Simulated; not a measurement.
# H2O2: rigid torsion scan from a Python script

The task is a rigid torsion scan, for H2O2.

Program: an electronic-structure code through its Python package. Level of theory: r2SCAN/cc-pVDZ. These are calculated values, not measurements.

## Step 1: The structure

Bond lengths: O1–O2 1.421 Å, O1–H3 0.966 Å, O2–H4 0.966 Å. Angles: O1–O2–H4 102.0°, O2–O1–H3 102.1°.

The script holds or builds the structure itself.

## Step 2: The code

The input, h2o2_torsion.py:

```python
"""Energy of H2O2 as one group turns about a bond."""

import warnings

import dft
from ase import Atoms

warnings.simplefilter("ignore", dft.DeckWarning)

atoms = Atoms(["O", "O", "H", "H"], positions=[
    (-0.28346, -0.63913, -0.12463),
    (0.28176, 0.64021, 0.12597),
    (-0.02092, -1.13435, 0.66204),
    (0.02262, 1.13327, -0.66338),
])

# start the scan from a relaxed geometry
first = dft.Crystal.molecule_from_ase(atoms).calculation()
first = first.basis(gaussian="cc-pVDZ").functional("r2SCAN")
first = first.relax(force_tolerance=0.02, max_steps=80)
atoms.positions = first.run(threads=1, backend="cpu").report["positions_ang"]

start = atoms.get_dihedral(2, 0, 1, 3)
energies = {}
for turn in range(0, 360, 30):
    turned = atoms.copy()
    turned.set_dihedral(2, 0, 1, 3, start + turn, indices=[1, 3])
    base = (
        dft.Crystal.molecule_from_ase(turned).calculation()
        .basis(gaussian="cc-pVDZ")
        .functional("r2SCAN")
    )
    energies[round((start + turn) % 360)] = base.run(threads=1, backend="cpu").report["free_energy_ev"]
floor = min(energies.values())
print("dihedral H2-O0-O1-H3 (deg)   E - E(min) (kJ/mol)")
for angle, e in sorted(energies.items()):
    print(f"{angle:8d} {96.485332 * (e - floor):14.3f}  " + "#" * int(30 * (e - floor) / max(max(energies.values()) - floor, 1e-9)))
```

## Step 3: The input behind the calls

The engine receives this input (first run):

```yaml
crystal:
  periodic: [false, false, false]
  atoms:
    - { symbol: O, position_ang: [-0.28346, -0.63913, -0.12463] }
    - { symbol: O, position_ang: [0.28176, 0.64021, 0.12597] }
    - { symbol: H, position_ang: [-0.02092, -1.13435, 0.66204] }
    - { symbol: H, position_ang: [0.02262, 1.13327, -0.66338] }
basis:
  gaussian:
    orbitals: cc-pVDZ
hamiltonian:
  xc: r2scan
relax:
  f_tol: 0.02
  max_steps: 80
```

## Step 4: The run

Run with:

```console
> python h2o2_torsion.py
```

The log of the run:

```text
dihedral H2-O0-O1-H3 (deg)   E - E(min) (kJ/mol)
      27         30.733  ########################
      57         15.276  ############
      87          3.607  ##
     117          0.000
     147          1.530  #
     177          3.028  ##
     207          1.910  #
     237          0.044
     267          2.436  #
     297         12.790  ##########
     327         28.313  ######################
     357         37.532  ##############################
```

It took 28 s on 1 thread of Arm Neoverse V1, shared host; peak memory 0.17 GiB.

## Step 5: The relaxation of run 0, step by step

The steps of the relaxation:

| step | E - E(step 1) (eV) | largest force component (eV/Å) |
| --- | --- | --- |
| 1 | 0.0000 | 1.0396 |
| 2 | -0.0434 | 0.6642 |
| 3 | -0.0574 | 0.1975 |
| 4 | -0.0584 | 0.0513 |
| 5 | -0.0586 | 0.0086 |
| 6 | -0.0586 | 0.0158 |
| 7 | -0.0587 | 0.0199 |
| 8 | -0.0589 | 0.0242 |
| 9 | -0.0598 | 0.1205 |
| 10 | -0.0616 | 0.0710 |
| 11 | -0.0708 | 0.1731 |
| 12 | 0.2589 | 3.2784 |
| 13 | -0.0781 | 0.0620 |
| 14 | -0.0766 | 0.3862 |
| 15 | -0.0804 | 0.0355 |
| 16 | -0.0822 | 0.1070 |
| 17 | -0.0834 | 0.0754 |
| 18 | -0.0837 | 0.0094 |

Step 1 is the start. Steps 12, 14 were tried and not accepted.

Before: Bond lengths: O1–O2 1.421 Å, O1–H3 0.966 Å, O2–H4 0.966 Å. Angles: O1–O2–H4 102.0°, O2–O1–H3 102.1°.

After: Bond lengths: O1–O2 1.459 Å, O1–H3 0.973 Å, O2–H4 0.973 Å. Angles: O1–O2–H4 99.3°, O2–O1–H3 99.3°.

Run 0 is this relaxation; the runs after it count from 1.

## Step 6: What each run gave

One row for each of the 12 runs:

| run | turn (°) | energy from run 1 (eV) | SCF cycles | CPU time (s) |
| --- | --- | --- | --- | --- |
| 1 | 0 | 0.0000 | 14 | 0.91 |
| 2 | 30 | 0.0159 | 14 | 0.9 |
| 3 | 60 | 0.0314 | 13 | 0.91 |
| 4 | 90 | 0.0198 | 14 | 0.91 |
| 5 | 120 | 0.0005 | 14 | 0.92 |
| 6 | 150 | 0.0252 | 14 | 0.91 |
| 7 | 180 | 0.1326 | 14 | 0.92 |
| 8 | 210 | 0.2934 | 14 | 0.92 |
| 9 | 240 | 0.3890 | 14 | 0.91 |
| 10 | 270 | 0.3185 | 14 | 0.92 |
| 11 | 300 | 0.1583 | 14 | 0.91 |
| 12 | 330 | 0.0374 | 14 | 0.92 |

## Step 7: Results

| quantity | value |
| --- | --- |
| runs compared | 12 |
| range of energy | 0.389 eV |
| lowest point, turn (°) | 0 |

In words: The lowest point lies at a turn of 0°, the highest 0.389 eV (37.5 kJ/mol) above it at 240°. The grid can miss the true lowest and highest points, and the rest of the molecule is held rigid. Run 0: After 15 moves the largest shift is 0.270 Å. The scan is rigid and the energies are electronic, in a modest basis. With rigid groups the curve can differ much from the relaxed path, the start wasn't checked as a minimum of this torsion, and equivalent turns needn't return to the same energy.
